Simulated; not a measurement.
# CN (charge -1): energy of protonation at one site in Python

The task is the energy of protonation at one site, for CN (charge -1).

All numbers are computed with an electronic-structure code, driven from Python. Level of theory: r2SCAN+D4/6-31G*.

### 1 The system

Bond lengths: C1–N2 1.465 Å.

No structure file is read: the coordinates are typed or built in the script.

### 2 The code

pa.py reads:

```python
"""Proton affinity of CN(-) at one site."""

import dft as az
import numpy as np

cn = (
    az.Crystal.molecule()
    .atom("C", (0.0, 0.0, 0.0))
    .atom("N", (0.0, 0.0, 1.465))
)

job = (
    cn.calculation()
    .basis(gaussian="6-31G*")
    .functional("r2scan", dispersion="d4")
    .charge(-1)
)
symbols = [site.symbol for site in cn.cartesian_sites]
start = np.array([site.position_ang for site in cn.cartesian_sites], dtype=float)
data = job.relax(force_tolerance=0.01, max_steps=100).run(threads=1).report
end = np.array(data["positions_ang"])

# put the proton on the side away from the neighbours, slightly off axis
away = sum((end[1] - end[j]) / np.linalg.norm(end[1] - end[j]) for j in [0]) + np.array([0.15, 0.1, -0.2])
proton = end[1] + 1.0 * away / np.linalg.norm(away)
acid = az.Crystal.molecule()
for symbol, place in zip(symbols, end):
    acid = acid.atom(symbol, place.tolist())
acid = acid.atom("H", proton.tolist())
protonated = acid.calculation()
protonated = protonated.basis(gaussian="6-31G*").functional("r2scan", dispersion="d4")
protonated = protonated.relax(force_tolerance=0.01, max_steps=80)
after = protonated.run(threads=1).report
xyz = np.array(after["positions_ang"])
reach = np.linalg.norm(xyz[:-1] - xyz[-1], axis=1)
print(f"base {data['free_energy_ev']:.5f} eV, protonated {after['free_energy_ev']:.5f} eV")
print(f"the proton ends {reach.min():.3f} A from {symbols[reach.argmin()]}{reach.argmin()}")
print(f"electronic proton affinity {96.485332 * (data['free_energy_ev'] - after['free_energy_ev']):.1f} kJ/mol")
```

### 3 The run

Run with:

```
> python pa.py
```

Output:

```text
base -2524.39108 eV, protonated -2539.81894 eV
the proton ends 1.002 A from N1
electronic proton affinity 1488.6 kJ/mol
```

Wall time 12 s (1 thread of Arm Neoverse N1, shared host); peak memory 0.17 GiB.

### 4 What the script built

Run 2 starts from these 3 atoms:

```xyz
3

C     0.000    0.000    0.139
N     0.000    0.000    1.326
H     0.183    0.122    2.302
```

### 5 The runs side by side

The 2 runs, in the order started:

| run | system | relax.max_steps | energy (eV) | SCF cycles in all | CPU time (s) |
| --- | --- | --- | --- | --- | --- |
| 1 | CN, charge -1 | 100 | -2524.3911 | 70 | 5 |
| 2 | CHN | 80 | -2539.8189 | 63 | 6.4 |

Totals carry meaning only in balanced differences at one level of theory.

### 6 Path of the relaxation of run 1

Relaxation path:

```csv
step,E - E(step 1) (eV),largest force component (eV/Å)
1,0.0000,12.4513
2,-2.2755,3.3303
3,-2.2797,3.7152
4,-2.3359,0.1622
5,-2.3360,0.0066
```

Step 1 is the start.

Before: Bond lengths: C1–N2 1.465 Å.

After: Bond lengths: C1–N2 1.188 Å.

### 7 How the relaxation of run 2 went

Relaxation path:

```
step  energy from step 1 (eV)  largest force component (eV/Å)
   1                   0.0000                          0.9356
   2                  -0.0041                          0.1934
   3                  -0.0059                          0.1903
   4                  -0.0177                          0.0388
   5                  -0.0177                          0.0004
```

Step 1 is the start.

Before: Bond lengths: C1–N2 1.188 Å, N2–H3 1.000 Å. Angles: C1–N2–H3 167.3°.

After: Bond lengths: C1–N2 1.179 Å, N2–H3 1.002 Å. Angles: C1–N2–H3 180.0°.

### 8 Results

| quantity | value |
| --- | --- |
| electronic proton affinity | 1488.6 kJ/mol |
| runs compared | 2 |
| moves of the relaxation of run 1 | 4 |
| energy gained in run 1 | 2.336 eV |
| last largest force component of run 1 | 0.0066 eV/Å |
| moves of the relaxation of run 2 | 4 |
| energy gained in run 2 | 0.018 eV |
| last largest force component of run 2 | 0.0004 eV/Å |

What this shows: Run 1: After 4 moves the largest shift is 0.139 Å. Run 2: After 4 moves the largest shift is 0.080 Å, of atom 2 (N). Caveats:
- The proton is put on one chosen atom, which needn't be the most basic site, so the molecule's proton affinity can be higher; the ends are stationary points, not checked by frequencies, and zero-point and thermal terms count only where printed.
- Anions want diffuse functions, which this basis lacks.
